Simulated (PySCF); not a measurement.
The aim was a calculation of hydrogen fluoride, charge -1, doublet, at the geometry of the source list (a state made from the parent by changing its charge; the spin is typed, not shown lowest) (in this run its highest filled SCF level lies above zero, so its values depend strongly on the basis, on diffuse functions most of all) with CCSD/def2-TZVP run with PySCF.

Here is a job for PySCF.
```python
from pyscf import gto, scf, cc

mol = gto.M(
    atom='''
F     0.46630000    0.00000000    0.00000000
H    -0.46630000    0.00000000    0.00000000
''',
    basis='def2-tzvp',
    charge=-1,
    verbose=4,
)

mf = scf.UHF(mol)
mf.kernel()

mycc = cc.CCSD(mf)
mycc.kernel()
print('E(CCSD) = %.10f' % mycc.e_tot)
mf.analyze()
```

What the program printed (banner, timings and long lists left out):

```
Traceback (most recent call last):
  File "input.py", line 3, in <module>
  File "site-packages/pyscf/gto/mole.py", line 119, in M
  File "site-packages/pyscf/gto/mole.py", line 2604, in build
  File "site-packages/pyscf/gto/mole.py", line 2392, in nelec
RuntimeError: Electron number 11 and spin 0 are not consistent
Note mol.spin = 2S = Nalpha - Nbeta, not 2S+1
```

Question: Why isn't this the intended calculation, and what should change?

Answer: spin was left out for an open shell. The program stops before any SCF cycle: `RuntimeError: Electron number 11 and spin 0 are not consistent`. Mend: spin=1.
```diff
     charge=-1,
+    spin=1,
 )
```
The mended run converges to -100.23971 Eh.
